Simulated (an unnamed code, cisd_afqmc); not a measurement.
Species: HClF, charge 0, doublet.
wB97X-D3(BJ)/def2-SVP geometry:
```xyz
3

H     -0.5104    -0.2898    -2.5699
F     -0.1969    -0.1177    -1.0051
Cl     0.1343     0.0793     0.6833
```
Charge 0, spin multiplicity 2.

Total energies in cc-pV(T+d)Z, 15 correlated electrons, 6 frozen orbitals. Radicals and triplets start from unrestricted determinants; spin-orbit coupling is neglected. Cores are frozen in correlated methods. No relativity. The Monte Carlo rows (phaseless AFQMC, CISD trial, step 0.005/hartree) carry one-sigma bars that omit the constraint's bias. Outlying blocks are dropped, and bars are widened where a walk drifts. Over all cases where full CI ran beside it in this data, AFQMC minus full CI had a median of +0.1 mEh and passed +0.4 mEh in a tenth of the cases. The UHF reference of HClF (saddle point or complex, doublet) is spin-contaminated (<S^2> up to 0.17 over the pure value in the sets run).

| method | program | energy (Eh) | minus AFQMC/CISD (mEh) |
|---|---|---|---|
| HF | unnamed code | -559.37959 | 491.2 ± 0.3 |
| MP2 | unnamed code | -559.82098 | 49.9 ± 0.3 |
| CCSD | unnamed code | -559.85171 | 19.1 ± 0.3 |
| CCSD(T) | unnamed code | -559.86989 | 0.9 ± 0.3 |
| AFQMC/CISD | cisd_afqmc | -559.8708 ± 0.0003 | 0.0 |

The unnamed code is an electronic-structure program.
